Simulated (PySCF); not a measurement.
## Run times of cluster calculations

Single jobs in PySCF with density fitting, those on clusters of several parts including the runs of the parts alone, on shared hosts, each launched as `OMP_NUM_THREADS=1 python cluster_run.py task.json out`; times are rough.

```tsv
system (of a reaction: its main species)	parts or species	job	basis functions	threads × CPU	wall time	peak memory (GiB)
SiGeH5NO	1	EPR g and hyperfine tensors, BHandHLYP/IGLO-III on N O Si, def2-TZVP-core on Ge, pcH-1 on H	247	1 × Arm Neoverse N1	3.8 min	0.76
2 × LiF	2	excited states, CAM-B3LYP/def2-TZVPD, 6 singlets, 2 triplets, polarisability	114	1 × Arm Neoverse N1	9.2 s	0.53
CH7AlN2	4	reaction energy, PBE0-D3(BJ)/def2-TZVPD	217	1 × Arm Neoverse N1	28 s	0.63
carbon disulfide and carbon monoxide	2	interaction energy with counterpoise and decomposition, wB97M-D3(BJ)/def2-TZVPD, grids of densities and orbitals	206	1 × Arm Neoverse N1	51 s	0.66
hydrogen chloride and formaldehyde	2	interaction energy with counterpoise and decomposition, wB97M-D3(BJ)/def2-TZVPD	150	1 × Arm Neoverse N1	32 s	0.69
```

```tsv
system (of a reaction: its main species)	parts or species	job	basis functions	threads × CPU
fluorosilane and bromide	2	NMR shieldings, PBE0/aug-pcSseg-2, charges and field gradients	259	1 × Arm Neoverse N1
MgAlH4NO	4	reaction energy, RI-MP2/def2-TZVPD	191	1 × Arm Neoverse N1
fluoride and 2 × ammonia	3	vibrations by differences of gradients, PBE0-D3(BJ)/def2-SVPD	111	1 × Arm Neoverse N1
```

(1) Estimate wall time and peak memory of the jobs in the second table.

Answers

(1) fluorosilane and bromide, NMR shieldings: 53 s, 0.86 GiB; MgAlH4NO, reaction energy: 7.9 s, 0.43 GiB; fluoride and 2 × ammonia, vibrations by differences of gradients: 5 min, 0.56 GiB.
